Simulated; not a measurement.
# ZnIn: from a trial structure to a relaxed crystal

The calculation used DFT PBE, scalar-relativistic, plane waves, PAW. Cutoff 420 eV, Γ-centred k mesh, Gaussian smearing, no spin polarisation in the final step.

ZnIn was placed on the nickel arsenide structure type (P6_3/mmc, No. 194), with Zn in place of Ni, In in place of As, at a guessed volume.

```xyz
4
Lattice="3.8502 0.0000 0.0000 -1.9251 3.3344 0.0000 0.0000 0.0000 5.5003" Properties=species:S:1:pos:R:3 pbc="T T T"
Zn    0.0000    0.0000    0.0000
Zn    0.0000    0.0000    2.7501
In    0.0000    2.2229    1.3751
In    1.9251    1.1115    4.1252
```

Cell and atoms relax at zero pressure; the relaxation can't lower the symmetry of the start. After a coarse first stage the cell is made exact in the group found at 0.06 Å.

The zero of energy is the elements' standard structures at the same level; no fitted shifts are applied.

**Question.** Describe the relaxed structure.

**Answer.** It keeps P6_3/mmc (No. 194). The result has the nickel arsenide (Zn on Ni sites) structure. Conventional cell: a = 4.492 Å, c = 5.109 Å. Around Zn lie 2 Zn at 2.55 Å and 6 In at 2.89 Å; around In lie 6 Zn at 2.89 Å.

```xyz
4
Lattice="4.4922 0.0000 0.0000 -2.2461 3.8903 0.0000 0.0000 0.0000 5.1092" Properties=species:S:1:pos:R:3 pbc="T T T"
Zn    0.0000    0.0000    0.0000
Zn    0.0000    0.0000    2.5546
In    0.0000    2.5936    1.2773
In    2.2461    1.2968    3.8319
```

**Question.** What are its volume, energy, density and gap?

**Answer.** The volume per atom is 22.32 Å³, the density is 6.70 g/cm³ and the energy over the elements is 0.05 eV/atom. The gap on the 12×12×10 mesh is 0 eV (a metal).

The final run used a 12×12×10 mesh on its 4-atom cell and 0.10 eV smearing. The k mesh leaves about 4 meV/atom of noise in metals. A structure relaxed within its symmetry needn't be a true minimum.

Cost: 3 runs of about 2 core-minutes in all, on Intel Xeon 6975P-C (Granite Rapids) (shared hosts).